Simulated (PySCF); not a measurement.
CH2F2, charge -1, doublet, at the geometry of the source list (a state made from the parent by changing its charge; the spin is typed, not shown lowest) (in this run its highest filled SCF level lies above zero, so its values depend strongly on the basis, on diffuse functions most of all). Base run: B3LYP/cc-pVDZ in PySCF.

Here is a job for PySCF.
```python
from pyscf import gto, scf, dft

mol = gto.M(
    atom='''
F    -1.066300   -0.744400   -0.067500
C    -0.002300    0.074600    0.008200
F     1.109400   -0.676100   -0.088800
H    -0.008300    0.572800    0.987100
H    -0.032500    0.773100   -0.839000
''',
    basis='cc-pvdz',
    charge=-1,
    spin=1,
    verbose=4,
)

mf = dft.UKS(mol)
mf.xc = 'b3lyp'
mf.kernel()
```

The base run was repeated with changes; each row names its change, and settings that it needs were set with it.

| change | ΔE vs base (µEh) | SCF cycles | <S^2> |
|---|---|---|---|
| base | 0.0 | 9 | 0.752 |
| conv_tol = 1e-6 | 0.0 | 7 | 0.752 |
| conv_tol = 1e-4 | 2.3 | 5 | 0.752 |
| init_guess = sap | 0.0 | 11 | 0.752 |
| level_shift = 0.3 (with mf.max_cycle = 100) | 0.0 | 20 | 0.752 |
| conv_tol = 1e-11 | 0.0 | 11 | 0.752 |
| diis = off; damp = 0.3 (with mf.diis_start_cycle = 200; with mf.max_cycle = 150) | 0.0 | 27 | 0.752 |
| diis_space = 20 | 0.0 | 9 | 0.752 |
| diis_space = 12 | 0.0 | 9 | 0.752 |
| init_guess = 1e | 0.0 | 13 | 0.752 |
| init_guess = vsap | 0.0 | 11 | 0.752 |
| DIIS = ADIIS | 0.0 | 13 | 0.752 |
| conv_tol = 1e-12 | 0.0 | 14 | 0.752 |

Open shells are given as the SCF converged; they aren't shown to be the lowest states, and a large step between rows can be another state.
